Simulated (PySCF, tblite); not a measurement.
# arsine and 2 × water

A gas-phase complex of arsine and 2 × water; neutral, singlet. The structure comes from a short search (6 tight-binding starts) and was relaxed by PBE0-D3(BJ)/def2-SVPD; another way of binding may lie lower. No frequency run checks that it is a minimum.

Parts: 1 = arsine ([AsH3]), atoms 1–4; 2 = water (O), atoms 5–7; 3 = water (O), atoms 8–10.

Coordinates in Å:
```
As1     0.392   -0.038    0.247
H2     -0.832    0.854    0.316
H3      0.158   -0.429   -1.200
H4      1.331    1.108   -0.110
O5     -2.009   -2.175    0.466
H6     -2.909   -2.495    0.554
H7     -1.517   -2.538    1.222
O8     -0.068   -2.692    2.433
H9      0.351   -1.922    2.016
H10     0.544   -3.419    2.288
```

```json
{"contact": "H7···O8", "kind (by geometry)": "hydrogen bond", "distance (Å)": "1.895", "angle (°)": "156"}
{"contact": "H9···As1", "kind (by geometry)": "hydrogen bond", "distance (Å)": "2.585", "angle (°)": "152"}
```

Interaction energies are complex less parts, with the parts frozen as they stand in it; counterpoise-corrected, in kcal/mol (PySCF).

**Question.** Give the interaction energy at each level run.

**Answer.** 
```
                  level  interaction  superposition error removed
wB97M-D3(BJ)/def2-TZVPD        -8.97                        -0.31
 PBE0-D3(BJ)/def2-TZVPD        -9.90                        -0.29
```

**Question.** What holds them together? Decompose the wB97M-D3(BJ)/def2-TZVPD energy: frozen parts, their antisymmetrised product, then relaxation.

**Answer.** electrostatic -16.0, Pauli repulsion +16.2, orbital relaxation -7.3, dispersion correction -2.1 kcal/mol, which sum to the value before the counterpoise correction; the Pauli term holds the exchange-correlation of the frozen density too. Of the attraction, 63 % is electrostatic, 29 % is orbital relaxation, 8 % is dispersion correction.

**Question.** Are the pair energies additive?

**Answer.** The pairs sum to -7.99 kcal/mol (1–2 -1.6, 1–3 -1.7, 2–3 -4.7); the rest of -0.98 is a many-body strengthening.

The parts were also relaxed and run alone, at the levels used for the complex: shieldings by PBE0/pcSseg-2; core levels by delta-SCF with SCAN, pcX-2 on the ionised atom and pcseg-1 elsewhere, spin-free X2C.

**Question.** What does binding change?

**Answer.** 
```
              property   alone  in the complex  change
        O5–H7 bond (Å)   0.961           0.972  +0.011
 shielding of H7 (ppm)   30.85           27.07   -3.78
 shielding of O8 (ppm)   328.9           298.5   -30.4
 shielding of H9 (ppm)   30.85           28.15   -2.70
shielding of As1 (ppm)  1915.9          1873.6   -42.3
 O5 1s core level (eV)  539.76          538.59   -1.17
 O8 1s core level (eV)  539.76          539.30   -0.45
```

Shieldings and excitations lack spin-orbit coupling, which matters at and next to atoms heavier than Zn.

Run times: 5 timed runs behind this (inputs of 10 atoms) took 8.6 to 89 s of wall time each (median 23 s), on one thread of Arm Neoverse V1. For example: PBE0/pcSseg-2 NMR shielding in PySCF, 29 s. The hosts were shared with other jobs, which can slow a run.
